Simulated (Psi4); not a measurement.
# AlSiH5O (SMILES [AlH2][O][SiH3]): a chain of runs, part 3 of 3

Psi4 1.11. Earlier steps stand in the parts before.

**4. Vibrational wavenumbers at PBE0-D4/def2-TZVP (density fitting) (run 3)**

alh5osi.py reads:

```python
import psi4

psi4.set_memory(3300000000)
psi4.set_num_threads(2)
psi4.set_output_file('alh5osi.out', False)

mol = psi4.geometry("""
0 1
Al    -1.70084233     1.67334870    -2.54377923
O      0.04326339    -0.17139249    -0.63240630
Si     1.66804991    -1.94595304     1.26980714
H     -4.49970813     0.82500907    -3.13804519
H     -0.43600895     4.14583991    -3.63563842
H      3.05059244    -3.90463716    -0.19665246
H     -0.03295304    -3.22537699     3.10628078
H      3.52856465    -0.39798577     2.69918842
units bohr
symmetry c1
""")

psi4.set_options({
    'reference': 'rks',
    'scf_type': 'df',
    'rotational_symmetry_number': 1,
})

energy_value = psi4.frequencies('pbe0-d4/def2-TZVP', molecule=mol)
print(f'total energy {energy_value:.8f} hartree = {energy_value * 27.211386:.5f} eV')
for k in ('ZPVE', 'ENTHALPY', 'GIBBS FREE ENERGY'):
    print(f'{k}: {psi4.variable(k):.8f} Eh')
for k, v in sorted(psi4.core.scalar_variables().items()):
    print(f'{k:45s} {v:18.10f}')
```

The run is started by

```bash
python alh5osi.py
```

alh5osi.out:

```text
Psi4 1.11 release

         ----------------------------------------------------------
                                   FINDIF
         ----------------------------------------------------------

  Using finite-differences of gradients to determine vibrational frequencies and
  normal modes. Resulting frequencies are only valid at stationary points.
    Generating geometries for use with 3-point formula.
    Displacement size will be 5.00e-03.
    Number of atoms is 8.
    Number of irreps is 1.
    Number of SALCs is 21.
    Translations projected? 1. Rotations projected? 0.
    Index of SALCs per irrep:
      1 :  0  1  2  3  4  5  6  7  8  9  10  11  12  13  14  15  16  17  18  19  20
    Number of SALCs per irrep:
      Irrep 1: 21
    Number of geometries (including reference) is 43.
    Number of displacements per irrep:
      Irrep 1: 42
 43 displacements needed ...

  //>>>>>>>>>>>>>>>>>>>>>>>>>>>>>>>>>>>//
  //    FiniteDifference Computations  //
  //<<<<<<<<<<<<<<<<<<<<<<<<<<<<<<<<<<<//

    -----------------------------------------------------------------------
                               Psi4 1.11 release

    h
    h
    h

    -----------------------------------------------------------------------

gradient() will perform analytic gradient computation.

   => Loading Basis Set <=

    Name: DEF2-TZVP
    Role: ORBITAL
    Keyword: BASIS

   => PBE0-D4(BJ,EEQ)ATM: Empirical Dispersion <=

        a1 =       0.400856
        a2 =       5.029288
       alp =      16.000000
        s6 =       1.000000
        s8 =       1.200655
        s9 =       1.000000
        ga =       3.000000
        gc =       2.000000
        wf =       6.000000

         ---------------------------------------------------------
                                   SCF
                              RKS Reference
                        2 Threads,   3147 MiB Core
         ---------------------------------------------------------

  ==> Geometry <==

    Molecular point group: c1
    Full point group: C1

    Geometry (in Bohr), charge = 0, multiplicity = 1:

       Center              X                  Y                   Z               Mass
    ------------   -----------------  -----------------  -----------------  -----------------
         AL          -1.741512791459     1.865615448136    -1.959523676224    26.981538530000
         O            0.002592928541     0.020874258136    -0.048150746224    15.994914619570
         SI           1.627379448541    -1.753686291864     1.854062693776    27.976926534650
[... 4 lines of this table left out ...]
         H            3.487894188541    -0.205719021864     3.283443973776     1.007825032230

  Running in c1 symmetry.

  Rotational constants: A =      1.71668  B =      0.09443  C =      0.09241 [cm^-1]
  Rotational constants: A =  51464.91811  B =   2830.99076  C =   2770.32417 [MHz]
  Nuclear repulsion =  140.078083003785963

  Charge       = 0
  Multiplicity = 1
  Electrons    = 40
  Nalpha       = 20
  Nbeta        = 20

  ==> Algorithm <==

  SCF Algorithm Type is DF.
  DIIS enabled.
  MOM disabled.
  Fractional occupation disabled.
  Guess Type is SAD.
  Energy threshold   = 1.00e-08
  Density threshold  = 1.00e-08
  Integral threshold = 1.00e-12

  ==> Primary Basis <==

  Basis Set: DEF2-TZVP
    Blend: DEF2-TZVP
    Number of shells: 57
    Number of basis functions: 135
    Number of Cartesian functions: 150
    Spherical Harmonics?: true
    Max angular momentum: 3

  ==> DFT Potential <==

   => LibXC <=

    Version 7.1.2

   => Composite Functional: PBE0-D4BJEEQATM <=

    PBE0-d4bjeeqatm Hyb-GGA Exchange-Correlation Functional

    Deriv               =              1
    GGA                 =           TRUE
    Meta                =          FALSE

    Exchange Hybrid     =           TRUE
    MP2 Hybrid          =          FALSE

   => Exchange Functionals <=

    0.7500   Perdew, Burke & Ernzerhof

   => Exact (HF) Exchange <=

    0.2500               HF

   => Correlation Functionals <=

    1.0000   Perdew, Burke & Ernzerhof

   => LibXC Density Thresholds  <==

    XC_HYB_GGA_XC_PBEH:  1.00E-15

   => Molecular Quadrature <=

    Radial Scheme          =       TREUTLER
    Pruning Scheme         =           NONE
    Nuclear Scheme         =       TREUTLER

    Blocking Scheme        =         OCTREE
    BS radius alpha        =              1
    Pruning alpha          =              1
    Radial Points          =             75
    Spherical Points       =            302
    Total Points           =         173932
    Total Blocks           =           1352
    Max Points             =            256
    Max Functions          =            128
    Weights Tolerance      =       1.00E-15

   => Loading Basis Set <=

    Name: (DEF2-TZVP AUX)
    Role: JKFIT
    Keyword: DF_BASIS_SCF

  ==> Integral Setup <==

  DFHelper Memory: AOs need 0.061 GiB; user supplied 1.803 GiB.
  SCF_SUBTYPE=INCORE selected. In-core MEM_DF algorithm will be used.
  Using in-core AOs.

  ==> MemDFJK: Density-Fitted J/K Matrices <==

    J tasked:                   Yes
    K tasked:                   Yes
    wK tasked:                   No
    Memory [MiB]:              1845
    Algorithm:                 Core
    Schwarz Cutoff:           1E-12
    Mask sparsity (%):       3.6324
    Fitting Condition:        1E-10

   => Auxiliary Basis Set <=

  Basis Set: (DEF2-TZVP AUX)
    Blend: DEF2-UNIVERSAL-JKFIT
    Number of shells: 131
    Number of basis functions: 423
    Number of Cartesian functions: 503
    Spherical Harmonics?: true
    Max angular momentum: 4

  Cached 100.0% of DFT collocation blocks in 0.502 [GiB].

[... 18 lines left out ...]
                           Total Energy        Delta E     RMS |[F,P]|
[... 2 lines left out ...]
   @DF-RKS iter   1:  -609.71978199765067   -5.03235e-01   6.06716e-03 DIIS/ADIIS
[... 1 line left out ...]
   @DF-RKS iter   3:  -609.94908025533744   -9.59748e-01   9.87441e-04 DIIS/ADIIS
[... 1 line left out ...]
   @DF-RKS iter   5:  -609.95534237131039   -1.50552e-04   3.77377e-05 DIIS
[... 1 line left out ...]
   @DF-RKS iter   7:  -609.95535620580677   -7.87360e-07   1.40247e-06 DIIS
[... 1 line left out ...]
   @DF-RKS iter   9:  -609.95535622159321   -3.79941e-10   4.96070e-08 DIIS
[... 1 line left out ...]
  Energy and wave function converged.
[... 34 lines left out ...]
  @DF-RKS Final Energy:  -609.95535622161685
[... 4 lines left out ...]
    One-Electron Energy =               -1124.4313180623805692
[... 1 line left out ...]
    DFT Exchange-Correlation Energy =     -37.6521404343778912
[... 1 line left out ...]
    VV10 Nonlocal Energy =                  0.0000000000000000
[... 15 lines left out ...]
 Dipole X            :         -1.6694436            1.5715241           -0.0979195
[... 1 line left out ...]
 Dipole Z            :         -1.9595926            1.8542749           -0.1053177
[... 162 lines left out ...]
    Weights Tolerance      =       1.00E-15
[... 21 lines left out ...]
   @DF-RKS iter SAD:  -609.21677056856652   -6.09217e+02   0.00000e+00
[... 1 line left out ...]
   @DF-RKS iter   2:  -608.98941841424653    7.30369e-01   1.11306e-02 DIIS/ADIIS
[... 1 line left out ...]
   @DF-RKS iter   4:  -609.95519085291789   -6.11501e-03   2.06454e-04 DIIS/ADIIS
[... 1 line left out ...]
   @DF-RKS iter   6:  -609.95535443181745   -1.30427e-05   1.02600e-05 DIIS
[... 1 line left out ...]
   @DF-RKS iter   8:  -609.95535523422473   -1.54075e-08   2.26259e-07 DIIS
[... 1 line left out ...]
   @DF-RKS iter  10:  -609.95535523462820   -2.46700e-11   9.40478e-09 DIIS
[... 7 lines left out ...]
    Final Occupation by Irrep:
[... 9 lines left out ...]
    Nuclear Repulsion Energy =            140.0821338159558422
[... 1 line left out ...]
    Two-Electron Energy =                 412.0587570441698517
[... 1 line left out ...]
    Empirical Dispersion Energy =          -0.0040999663432717
[... 1 line left out ...]
    Total Energy =                       -609.9553552346282004
[... 15 lines left out ...]
 Dipole Y            :          1.8298736           -1.7274304            0.1024432
[... 43 lines left out ...]
    Weights Tolerance      =       1.00E-15
[... 40 lines left out ...]
  Running in c1 symmetry.

  Rotational constants: A =      1.71617  B =      0.09443  C =      0.09241 [cm^-1]
  Rotational constants: A =  51449.37749  B =   2830.94275  C =   2770.32415 [MHz]
  Nuclear repulsion =  140.074030265472459

  Charge       = 0
  Multiplicity = 1
  Electrons    = 40
  Nalpha       = 20
  Nbeta        = 20

   => Molecular Quadrature <=

    Radial Scheme          =       TREUTLER
    Pruning Scheme         =           NONE
    Nuclear Scheme         =       TREUTLER

    Blocking Scheme        =         OCTREE
    BS radius alpha        =              1
    Pruning alpha          =              1
    Radial Points          =             75
    Spherical Points       =            302
    Total Points           =         173933
    Total Blocks           =           1350
    Max Points             =            255
    Max Functions          =            128
    Weights Tolerance      =       1.00E-15

   => Auxiliary Basis Set <=

  Basis Set: (DEF2-TZVP AUX)
    Blend: DEF2-UNIVERSAL-JKFIT
    Number of shells: 131
    Number of basis functions: 423
    Number of Cartesian functions: 503
    Spherical Harmonics?: true
    Max angular momentum: 4

  Cached 100.0% of DFT collocation blocks in 0.502 [GiB].

  Minimum eigenvalue in the overlap matrix is 1.5098824861E-03.
  Reciprocal condition number of the overlap matrix is 2.7206547735E-04.
    Using symmetric orthogonalization.

  ==> Iterations <==

                           Total Energy        Delta E     RMS |[F,P]|

   @DF-RKS iter SAD:  -609.21632247615946   -6.09216e+02   0.00000e+00
   @DF-RKS iter   1:  -609.71977504359688   -5.03453e-01   6.06724e-03 DIIS/ADIIS
   @DF-RKS iter   2:  -608.98924210257087    7.30533e-01   1.11315e-02 DIIS/ADIIS
   @DF-RKS iter   3:  -609.94908303294289   -9.59841e-01   9.87197e-04 DIIS/ADIIS
   @DF-RKS iter   4:  -609.95519117016522   -6.10814e-03   2.06473e-04 DIIS/ADIIS
   @DF-RKS iter   5:  -609.95534174078921   -1.50571e-04   3.77423e-05 DIIS
   @DF-RKS iter   6:  -609.95535479267119   -1.30519e-05   1.02631e-05 DIIS
   @DF-RKS iter   7:  -609.95535558040638   -7.87735e-07   1.40268e-06 DIIS
   @DF-RKS iter   8:  -609.95535559581663   -1.54103e-08   2.26184e-07 DIIS
   @DF-RKS iter   9:  -609.95535559619600   -3.79373e-10   4.95901e-08 DIIS
   @DF-RKS iter  10:  -609.95535559621908   -2.30784e-11   9.40265e-09 DIIS
  Energy and wave function converged.

  ==> Post-Iterations <==

   Electrons on quadrature grid:
      Ntotal   =   39.9999967744 ; deviation = -3.226e-06

    Orbital Energies [Eh]
    ---------------------

    Doubly Occupied:

       1A    -66.254016     2A    -56.154436     3A    -19.198368
       4A     -5.332735     5A     -4.186107     6A     -3.667621
       7A     -3.665960     8A     -3.665899     9A     -2.721219
      10A     -2.714055    11A     -2.712070    12A     -0.999530
      13A     -0.571572    14A     -0.462329    15A     -0.403132
      16A     -0.402700    17A     -0.385268    18A     -0.333974
      19A     -0.325114    20A     -0.302814

    Virtual:

      21A     -0.043401    22A     -0.001582    23A      0.042683
      24A      0.055878    25A      0.071694    26A      0.072110
      27A      0.076852    28A      0.101752    29A      0.131692
[... 34 lines of this table left out ...]
     132A      9.317699   133A      9.630856   134A     11.248556
     135A     43.682820

    Final Occupation by Irrep:
              A
    DOCC [    20 ]
    NA   [    20 ]
    NB   [    20 ]

  @DF-RKS Final Energy:  -609.95535559621908

   => Energetics <=

    Nuclear Repulsion Energy =            140.0740302654724587
    One-Electron Energy =               -1124.4228049728089900
    Two-Electron Energy =                 412.0494756887318317
    DFT Exchange-Correlation Energy =     -37.6519565964436964
    Empirical Dispersion Energy =          -0.0040999811706281
    VV10 Nonlocal Energy =                  0.0000000000000000
    Total Energy =                       -609.9553555962190785

Computation Completed

Properties will be evaluated at   0.000000,   0.000000,   0.000000 [a0]

Properties computed using the SCF density matrix

 Multipole Moments:

 ------------------------------------------------------------------------------------
     Multipole            Electronic (a.u.)      Nuclear  (a.u.)        Total (a.u.)
 ------------------------------------------------------------------------------------

 L = 1.  Multiply by 2.5417464519 to convert [e a0] to [Debye]
 Dipole X            :         -1.6693690            1.5715241           -0.0978449
 Dipole Y            :          1.8303504           -1.7274304            0.1029200
 Dipole Z            :         -1.9596052            1.8542749           -0.1053304
 Magnitude           :                                                    0.1768068

 ------------------------------------------------------------------------------------

	total time  =         22 seconds =       0.37 minutes

         ------------------------------------------------------------
                                   SCF GRAD
         ------------------------------------------------------------

  ==> Geometry <==

    Molecular point group: c1
    Full point group: C1

    Geometry (in Bohr), charge = 0, multiplicity = 1:

       Center              X                  Y                   Z               Mass
    ------------   -----------------  -----------------  -----------------  -----------------
         AL          -1.741512791459     1.865615448136    -1.959523676224    26.981538530000
         O            0.002592928541     0.020874258136    -0.048150746224    15.994914619570
         SI           1.627379448541    -1.753686291864     1.854062693776    27.976926534650
[... 4 lines of this table left out ...]
         H            3.485860886912    -0.205719021864     3.283443973776     1.007825032230

  Nuclear repulsion =  140.074030265472459

   => Molecular Quadrature <=

    Radial Scheme          =       TREUTLER
    Pruning Scheme         =           NONE
    Nuclear Scheme         =       TREUTLER

    Blocking Scheme        =         OCTREE
    BS radius alpha        =              1
    Pruning alpha          =              1
    Radial Points          =             75
    Spherical Points       =            302
    Total Points           =         173933
    Total Blocks           =           1350
    Max Points             =            255
    Max Functions          =            128
    Weights Tolerance      =       1.00E-15

  -Total Gradient:
     Atom            X                  Y                   Z
    ------   -----------------  -----------------  -----------------
       1       -0.000022828786     0.000011886989     0.000034007720
       2       -0.000021473406     0.000006988327    -0.000000651472
       3        0.000205657273     0.000467140287     0.000121731522
[... 4 lines of this table left out ...]
       8       -0.000190043298    -0.000120291953    -0.000119422347

	total time  =         11 seconds =       0.18 minutes

    Psi4 run time: 0:00:32.99

[set-up sections that repeat, and orbital energies of the middle runs, are left out above]
```

It took 20 min on 2 threads of AMD EPYC (Zen 3), shared host.

The run was cut off at its time limit.

Runs 4 to 9 aren't shown in full; the table further down has their settings and results.

**5. A single-point energy at MP2/def2-QZVPP (density fitting, density fitting for correlation) (run 10)**

calc.py reads:

```python
import psi4

psi4.set_memory('3300 MB')
psi4.set_num_threads(2)
psi4.set_output_file('output.dat', False)

m = psi4.geometry("""
0 1
Al    -0.900047     0.885498    -1.346110
O      0.022894    -0.090697    -0.334655
Si     0.882694    -1.029754     0.671953
H     -2.381143     0.436576    -1.660582
H     -0.230726     2.193884    -1.923897
H      1.614304    -2.066245    -0.104064
H     -0.017438    -1.706796     1.643773
H      1.867236    -0.210605     1.428349
symmetry c1
""")

options = {'basis': 'def2-QZVPP', 'scf_type': 'df', 'num_frozen_docc': 11}
psi4.set_options(options)

energy_value, wavefunction = psi4.energy("mp2", return_wfn=True)
print(f'total energy {energy_value:.8f} hartree = {energy_value * 27.211386:.5f} eV')
for k, v in sorted(psi4.core.scalar_variables().items()):
    print(f'{k:45s} {v:18.10f}')
```

The run is started by

```bash
python calc.py
```

output.dat, cut to the lines that bear on the results:

```text
[...]
  Running in c1 symmetry.
[...]
  Nuclear repulsion =  140.078082917612335
[...]
  Multiplicity = 1
[...]
  Nalpha       = 20
  Nbeta        = 20
[...]
    Number of basis functions: 347
[...]
   @DF-RHF iter   1:  -608.66674346713660   -1.00448e+00   1.64226e-03 ADIIS/DIIS
[...]
   @DF-RHF iter  10:  -608.79377113650048   -2.04636e-11   2.60894e-09 DIIS
[...]
    Orbital Energies [Eh]
    ---------------------
    Doubly Occupied:
       1A    -68.786643     2A    -58.478832     3A    -20.537135
       4A     -6.129384     5A     -4.891829     6A     -4.236605
       7A     -4.236323     8A     -4.236284     9A     -3.208191
      10A     -3.205909    11A     -3.204781    12A     -1.305826
      13A     -0.745218    14A     -0.611790    15A     -0.558908
      16A     -0.554035    17A     -0.514431    18A     -0.459396
      19A     -0.452781    20A     -0.423787
[...]
  @DF-RHF Final Energy:  -608.79377113650048
   => Energetics <=
    Nuclear Repulsion Energy =            140.0780829176123348
    One-Electron Energy =               -1124.1875358937586498
    Two-Electron Energy =                 375.3156818396457766
    Total Energy =                       -608.7937711365004816
[...]
```

The script printed:

```text
total energy -609.27234573 hartree = -16579.14498 eV
CURRENT CORRELATION ENERGY                         -0.4785745983
CURRENT ENERGY                                   -609.2723457348
CURRENT REFERENCE ENERGY                         -608.7937711365
CUSTOM SCS-MP2 CORRELATION ENERGY                  -0.4955712576
CUSTOM SCS-MP2 TOTAL ENERGY                      -609.2893423941
DD SOLVATION ENERGY                                 0.0000000000
HF KINETIC ENERGY                                 608.6541800154
HF POTENTIAL ENERGY                             -1217.4479511519
HF TOTAL ENERGY                                  -608.7937711365
HF VIRIAL RATIO                                     2.0002293439
MP2 CORRELATION ENERGY                             -0.4785745983
MP2 DOUBLES ENERGY                                 -0.4785745983
MP2 OPPOSITE-SPIN CORRELATION ENERGY               -0.3877458363
MP2 SAME-SPIN CORRELATION ENERGY                   -0.0908287620
MP2 SINGLES ENERGY                                 -0.0000000000
MP2 TOTAL ENERGY                                 -609.2723457348
NUCLEAR REPULSION ENERGY                          140.0780829176
ONE-ELECTRON ENERGY                             -1124.1875358938
PCM POLARIZATION ENERGY                             0.0000000000
PE ENERGY                                           0.0000000000
SCF ITERATION ENERGY                             -608.7937711365
SCF ITERATIONS                                     10.0000000000
SCF TOTAL ENERGY                                 -608.7937711365
SCS-MP2 CORRELATION ENERGY                         -0.4955712576
SCS-MP2 TOTAL ENERGY                             -609.2893423941
TWO-ELECTRON ENERGY                               375.3156818396
```

Run time: 27 s. Hardware: 2 threads of AMD EPYC (Zen 3), shared host; peak memory 1 GiB.

**6. All runs side by side**

| run | level | geom maxiter | max force g convergence | energy (Eh) | HOMO energy (eV) | LUMO energy (eV) | HOMO–LUMO gap (eV) | wall time |
| --- | --- | --- | --- | --- | --- | --- | --- | --- |
| 1 | PBE-D4/def2-SVP (density fitting) | 60 | 0.0005 | -609.608172 | -6.75 | -1.88 | 4.87 | 3.5 min |
| 2 | PBE0-D4/def2-TZVP (density fitting) | 50 | 0.0002 | -609.955356 | -8.24 | -1.18 | 7.06 | 9.1 min |
| 3 | PBE0-D4/def2-TZVP (density fitting) | – | – | timeout | – | – | – | 20 min |
| 4 | PBE-D4/def2-TZVPP (density fitting) | – | – | -609.897750 | -6.90 | -1.97 | 4.94 | 83 s |
| 5 | r2SCAN-D4/def2-TZVPP (density fitting) | – | – | timeout | – | – | – | 2 min |
| 6 | B3LYP-D4/def2-TZVPP (density fitting) | – | – | -610.342324 | -8.05 | -1.41 | 6.64 | 62 s |
| 7 | PBE0-D4/def2-TZVPP (density fitting) | – | – | -609.956207 | -8.24 | -1.18 | 7.06 | 45 s |
| 8 | wB97M-V/def2-TZVPP (density fitting) | – | – | timeout | – | – | – | 2 min |
| 9 | CCSD(T)/def2-TZVPP (density fitting, density fitting for correlation) | – | – | timeout | – | – | – | 6.8 min |
| 10 | MP2/def2-QZVPP (density fitting, density fitting for correlation) | – | – | -609.272346 | -11.53 | 1.05 | 12.58 | 27 s |

**7. Outcome**

What follows sums up all 3 parts.

| quantity | value |
| --- | --- |
| run 10, MP2/def2-QZVPP: total energy | -609.27235 Eh |
| run 10, MP2/def2-QZVPP: HOMO energy (Hartree–Fock orbitals) | -11.53 eV |
| run 10, MP2/def2-QZVPP: LUMO energy (Hartree–Fock orbitals) | 1.05 eV |
| run 10, MP2/def2-QZVPP: HOMO–LUMO gap (Hartree–Fock orbitals) | 12.58 eV |
| run 10, MP2/def2-QZVPP: correlation energy (11 core orbitals frozen) | -478.6 mEh |

What this shows: Over runs 4, 6, 7 the dipole moment (its size) runs from 0.41 D (PBE-D4/def2-TZVPP) to 0.44 D (PBE0-D4/def2-TZVPP). Over runs 4, 6, 7 the HOMO–LUMO gap runs from 4.94 eV (PBE-D4/def2-TZVPP) to 7.06 eV (PBE0-D4/def2-TZVPP). Totals of different functionals can't be ranked against each other. All runs together took 47 min, the longest 20 min. 4 of the 10 runs did not end normally.
